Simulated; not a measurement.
# Molecular dynamics of BH4NO

input.yaml

```yaml
crystal:
  periodic: [false, false, false]
  atoms:
    - { symbol: B, position_ang: [0.037585, -0.036853, -0.123879] }
    - { symbol: H, position_ang: [-0.126788, 0.536077, 0.935689] }
    - { symbol: "N", position_ang: [1.289606, 0.020092, -0.748535] }
    - { symbol: H, position_ang: [1.476274, -0.437677, -1.631397] }
    - { symbol: H, position_ang: [2.073932, 0.520861, -0.35976] }
    - { symbol: O, position_ang: [-0.972822, -0.737926, -0.724261] }
    - { symbol: H, position_ang: [-1.784787, -0.711274, -0.214356] }
basis:
  gaussian: { orbitals: def2-SVP }
hamiltonian:
  xc: pbe0
  dispersion: d4
md:
  timestep: 2.5
  n_steps: 40
  ensemble: nvt_nose_hoover
  temperature: 1500.0
  initial_velocities: maxwell_boltzmann
  seed: 225705
  nose_hoover: { tau: 20.0, chain_length: 1 }
```

Command:

```bash
$ dft run input.yaml --threads 1 --pin off --max-ram 2048MiB --backend cpu --events-out ev --progress --plain --runs-dir out
```

It starts from a relaxed structure.

Output, in part (step lines, the closing report, with atoms numbered from 0):

```
md step     0: t =     0.00 fs  T =  1500.0 K  F+E_penalty+E_count = -4272.94061495 eV  E_kin = 0.969450 eV  conserved = -4271.97116495 eV  (21 SCF iters)
[... lines left out ...]
Total energy: -4265.20615079 eV, -156.7434349809 hartree
Atom 0 at     0.089284    -0.096891    -0.256474 Å, force     0.029520    -0.071807    -0.088055 eV/Å
Atom 1 at    -0.188947     0.380713     0.873095 Å, force    -0.005145    -0.006110    -0.007627 eV/Å
Atom 2 at     1.413044     0.116981    -0.738873 Å, force     0.042730    -0.003344     0.044191 eV/Å
Atom 3 at     1.740120    -0.485450    -1.486579 Å, force     0.021043     0.014544     0.000280 eV/Å
Atom 4 at     2.146911     0.393805    -0.100247 Å, force    -0.009367     0.032530    -0.001949 eV/Å
Atom 5 at    -0.896197    -0.733692    -0.792710 Å, force    -0.141225     0.026339     0.084739 eV/Å
Atom 6 at    -5.545357    -1.150772     1.818043 Å, force     0.062443     0.007850    -0.031578 eV/Å
Dipole moment:     0.420510     0.059643     0.201556 e Å
```

The steps, from the saved trajectory:

| time (fs) | T (K) | potential energy less start (eV) | conserved less start (meV/atom) |
| --- | --- | --- | --- |
| 0.0 | 1500 | 0.000 | 0.00 |
| 2.5 | 11412 | 3.853 | 1493.97 |
| 5.0 | 42452 | 7.256 | 5939.15 |
| 7.5 | 14415 | 8.113 | 5903.90 |
| 10.0 | 3767 | 8.224 | 5903.70 |
| 12.5 | 960 | 8.186 | 5900.30 |
| 15.0 | 273 | 8.148 | 5900.33 |
| 17.5 | 111 | 8.096 | 5900.02 |
| 20.0 | 70 | 8.040 | 5899.40 |
| 22.5 | 53 | 7.998 | 5899.27 |
| 25.0 | 42 | 7.965 | 5899.15 |
| 27.5 | 35 | 7.938 | 5899.04 |
| 30.0 | 29 | 7.916 | 5898.99 |
| 32.5 | 24 | 7.898 | 5898.94 |
| 35.0 | 20 | 7.883 | 5898.91 |
| 37.5 | 17 | 7.871 | 5898.89 |
| 40.0 | 15 | 7.861 | 5898.88 |
| 42.5 | 13 | 7.852 | 5898.86 |
| 45.0 | 12 | 7.844 | 5898.86 |
| 47.5 | 11 | 7.837 | 5898.85 |
| 50.0 | 11 | 7.831 | 5898.85 |
| 52.5 | 10 | 7.825 | 5898.84 |
| 55.0 | 10 | 7.819 | 5898.84 |
| 57.5 | 10 | 7.813 | 5898.84 |
| 60.0 | 10 | 7.808 | 5898.83 |
| 62.5 | 10 | 7.802 | 5898.83 |
| 65.0 | 10 | 7.797 | 5898.83 |
| 67.5 | 10 | 7.792 | 5898.83 |
| 70.0 | 11 | 7.787 | 5898.83 |
| 72.5 | 11 | 7.782 | 5898.82 |
| 75.0 | 11 | 7.777 | 5898.82 |
| 77.5 | 12 | 7.772 | 5898.82 |
| 80.0 | 12 | 7.767 | 5898.82 |
| 82.5 | 12 | 7.763 | 5898.82 |
| 85.0 | 13 | 7.758 | 5898.81 |
| 87.5 | 13 | 7.754 | 5898.81 |
| 90.0 | 14 | 7.749 | 5898.81 |
| 92.5 | 14 | 7.745 | 5898.81 |
| 95.0 | 14 | 7.742 | 5898.81 |
| 97.5 | 15 | 7.738 | 5898.81 |
| 100.0 | 15 | 7.734 | 5898.80 |

The run went to its last step. The conserved energy changed by up to 5900 meV per atom, so the integration failed: the time step of 2.5 fs is too long for the fastest motions that this run met, and the later frames carry no physical meaning.

Parted: O6–H7 0.96 → 5.35 Å. It ends as BH3NO + H. Pairs count as bonded within 1.25 times the sum of covalent radii (0.12 Å more for H–H).

Last frame:

```xyz
7
Properties=species:S:1:pos:R:3
B 0.089 -0.097 -0.257
H -0.189 0.381 0.873
N 1.413 0.117 -0.739
H 1.740 -0.485 -1.487
H 2.147 0.394 -0.100
O -0.896 -0.734 -0.793
H -5.545 -1.151 1.818
```

Run time: 44 s on 1 thread of Arm Neoverse V2 (shared host), peak memory 0.1 GiB.
